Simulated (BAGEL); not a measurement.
**C4N2 (2-butynedinitrile): B3LYP/6-31G(d) (density fitting with cc-pvqz-jkfit, spherical functions)**

What is the energy change on altering one bond length of C4N2 (2-butynedinitrile) at B3LYP/6-31G* (density fitting with cc-pvqz-jkfit, spherical functions)? 

The calculation is run with BAGEL 1.2.2.

1 further run of the same task is left out (set aside as unsound or not needed). Runs told in other sessions of the task aren't counted.

## Step 1: Starting point

C4N2: 6 atoms, total charge 0, spin state singlet. SMILES: `N#CC#CC#N`. Geometry: relaxed at PBE0-D4/def2-TZVP.

Bond lengths: N1–C2 1.155 Å, C2–C3 1.363 Å, C3–C4 1.207 Å, C4–C5 1.363 Å, C5–N6 1.155 Å. Angles: N1–C2–C3 180.0°, C2–C3–C4 180.0°, C3–C4–C5 180.0°, C4–C5–N6 180.0°.

## Step 2: A single-point energy at B3LYP/6-31G(d) (density fitting with cc-pvqz-jkfit, spherical functions)

The input, calc.json:

```json
{ "bagel" : [

{
  "title" : "molecule",
  "basis" : "6-31gs.json",
  "df_basis" : "cc-pvqz-jkfit",
  "angstrom" : "true",
  "geometry" : [
    { "atom" : "N", "xyz" : [    0.017130,   -3.020460,    0.788950 ] },
    { "atom" : "C", "xyz" : [    0.010700,   -1.902840,    0.497280 ] },
    { "atom" : "C", "xyz" : [    0.003160,   -0.583760,    0.152900 ] },
    { "atom" : "C", "xyz" : [   -0.003500,    0.583960,   -0.152150 ] },
    { "atom" : "C", "xyz" : [   -0.010740,    1.902850,   -0.497210 ] },
    { "atom" : "N", "xyz" : [   -0.016750,    3.020250,   -0.789760 ] }
  ]
},
{ "title" : "ks", "xc_func" : "b3lyp" },
{ "title" : "print", "file" : "orbitals.molden", "orbitals" : "true" }

]}
```

The basis set 6-31G* is read from a file made from the Basis Set Exchange's data (not shown).

Started as:

```console
BAGEL_NUM_THREADS=1 BAGEL calc.json > calc.out
```

The program printed:

```text
* using 1 threads per process

  ===============================================================
  ===============================================================

  *** Geometry ***

  { "atom" : "N", "xyz" : [      0.032371,     -5.707842,      1.490899 ] },
  { "atom" : "C", "xyz" : [      0.020220,     -3.595846,      0.939723 ] },
  { "atom" : "C", "xyz" : [      0.005972,     -1.103147,      0.288939 ] },
  { "atom" : "C", "xyz" : [     -0.006614,      1.103524,     -0.287522 ] },
  { "atom" : "C", "xyz" : [     -0.020296,      3.595865,     -0.939591 ] },
  { "atom" : "N", "xyz" : [     -0.031653,      5.707445,     -1.492430 ] },

  Number of auxiliary basis functions:      636

  Since a DF basis is specified, we compute 2- and 3-index integrals:
    o Being stored without compression. Storage requirement is 0.036 GB

  Number of basis functions:       84
  Number of electrons      :       38

    * METHOD: MOLECULE                             0.66

  *** Kohn-Sham DFT ***

    * Removing 9985 points whose weight is below 1.00e-10
    * Grid points: 79451

  === Nuclear Repulsion ===
   144.3525905111

       - DIIS with orbital gradients will be used.

  === KS iteration (b3lyp / 6-31gs.json) ===
      0       -222.34313792          0.13676921           0.48
      1       -212.86421590          0.15260192           0.46
      2       -196.77434563          0.22675057           0.46
      3       -242.41146298          0.14888060           0.48
      4       -248.13279710          0.14179881           0.46
      5       -247.90954073          0.14186260           0.45
      6       -248.94578297          0.13686818           0.46
      7       -215.65579892          0.14827094           0.45
      8       -260.42966740          0.05738809           0.45
      9       -255.72780690          0.08811801           0.45
[... 19 lines of this table left out ...]
     29       -261.80571329          0.00000003           0.46
     30       -261.80571329          0.00000003           0.46
     31       -261.80571329          0.00000002           0.45
     32       -261.80571329          0.00000001           0.46
    * SCF iteration converged.

    * Permanent dipole moment:
           (    0.000260,    -0.000139,    -0.000552) a.u.

    * METHOD: KS                                  15.58

    * METHOD: PRINT                                0.03

  ===============================================================
```

It took 17 s on 1 thread of Arm Neoverse N1, shared host; peak memory 0.34 GiB.

## Step 3: The distorted shape, same level

The input, job.json:

```json
{ "bagel": [

{
  "title": "molecule",
  "basis": "6-31gs.json",
  "df_basis": "cc-pvqz-jkfit",
  "angstrom": true,
  "geometry": [
    { "atom": "N", "xyz": [    0.018031,   -3.188032,    0.832823 ] },
    { "atom": "C", "xyz": [    0.011601,   -2.070412,    0.541153 ] },
    { "atom": "C", "xyz": [    0.004061,   -0.751332,    0.196773 ] },
    { "atom": "C", "xyz": [   -0.002599,    0.416388,   -0.108277 ] },
    { "atom": "C", "xyz": [   -0.009839,    1.735278,   -0.453337 ] },
    { "atom": "N", "xyz": [   -0.016750,    3.020250,   -0.789760 ] }
  ]
},
{
  "title": "ks",
  "xc_func": "b3lyp"
},
{
  "title": "print",
  "file": "orbitals.molden",
  "orbitals": true
}

]}
```

The basis set 6-31G* is read from a file made from the Basis Set Exchange's data (not shown).

Started as:

```console
BAGEL_NUM_THREADS=1 BAGEL job.json > job.out
```

The program printed:

```text
* using 1 threads per process

  ===============================================================
  ===============================================================

  *** Geometry ***

  { "atom" : "N", "xyz" : [      0.034074,     -6.024507,      1.573807 ] },
  { "atom" : "C", "xyz" : [      0.021923,     -3.912512,      1.022631 ] },
  { "atom" : "C", "xyz" : [      0.007674,     -1.419812,      0.371847 ] },
  { "atom" : "C", "xyz" : [     -0.004911,      0.786859,     -0.204614 ] },
  { "atom" : "C", "xyz" : [     -0.018593,      3.279200,     -0.856683 ] },
  { "atom" : "N", "xyz" : [     -0.031653,      5.707445,     -1.492430 ] },

  Number of auxiliary basis functions:      636

  Since a DF basis is specified, we compute 2- and 3-index integrals:
    o Being stored without compression. Storage requirement is 0.036 GB

  Number of basis functions:       84
  Number of electrons      :       38

    * METHOD: MOLECULE                             0.66

  *** Kohn-Sham DFT ***

    * Removing 9770 points whose weight is below 1.00e-10
    * Grid points: 79666

  === Nuclear Repulsion ===
   140.7543715236

       - DIIS with orbital gradients will be used.

  === KS iteration (b3lyp / 6-31gs.json) ===
      0       -222.11954971          0.16007744           0.47
      1       -203.96920921          0.17268766           0.45
      2       -201.31976014          0.19437160           0.45
      3       -242.44817889          0.11160601           0.45
      4       -226.55454848          0.14049947           0.45
      5       -260.23881506          0.05870138           0.45
      6       -260.80220843          0.04712006           0.45
      7       -261.02141872          0.03508472           0.44
      8       -261.22256499          0.03709373           0.46
      9       -261.75569853          0.00476081           0.45
     10       -261.76257078          0.00313096           0.45
     11       -261.76623823          0.00058626           0.44
     12       -261.76605368          0.00096573           0.44
     13       -261.76638256          0.00013343           0.46
     14       -261.76637528          0.00019341           0.45
     15       -261.76638414          0.00010948           0.46
     16       -261.76638976          0.00003599           0.45
     17       -261.76639020          0.00001870           0.45
     18       -261.76639030          0.00001098           0.45
     19       -261.76639030          0.00001135           0.46
     20       -261.76639035          0.00000235           0.44
     21       -261.76639034          0.00000354           0.45
     22       -261.76639035          0.00000219           0.46
     23       -261.76639035          0.00000055           0.44
     24       -261.76639035          0.00000040           0.45
     25       -261.76639035          0.00000020           0.45
     26       -261.76639035          0.00000009           0.45
     27       -261.76639035          0.00000007           0.44
     28       -261.76639035          0.00000005           0.45
     29       -261.76639035          0.00000003           0.44
     30       -261.76639035          0.00000001           0.44
    * SCF iteration converged.

    * Permanent dipole moment:
           (   -0.000016,     0.047248,    -0.012921) a.u.

    * METHOD: KS                                  14.51

    * METHOD: PRINT                                0.03

  ===============================================================
```

Run time: 16 s. Hardware: 1 thread of Arm Neoverse N1, shared host; peak memory 0.34 GiB.

## Step 4: Summary of results

Level: B3LYP/6-31G* (density fitting with cc-pvqz-jkfit, spherical functions).

| quantity | value |
| --- | --- |
| first shape: total energy | -261.80571 Eh |
| first shape: dipole moment | 0.00 D |
| first shape: HOMO energy | -8.94 eV |
| first shape: LUMO energy | -3.10 eV |
| first shape: HOMO–LUMO gap | 5.84 eV |
| distorted shape: total energy | -261.76639 Eh |
| distorted shape: dipole moment | 0.12 D |
| distorted shape: HOMO energy | -8.65 eV |
| distorted shape: LUMO energy | -3.58 eV |
| distorted shape: HOMO–LUMO gap | 5.07 eV |
| energy change with the C5–N6 bond stretched from 1.155 to 1.328 Å | 1.070 eV |

**Reading.** With the C5–N6 bond stretched from 1.155 to 1.328 Å the energy rises by 1.07 eV (103 kJ/mol). The first shape isn't relaxed at this level, so the change isn't measured from a minimum.
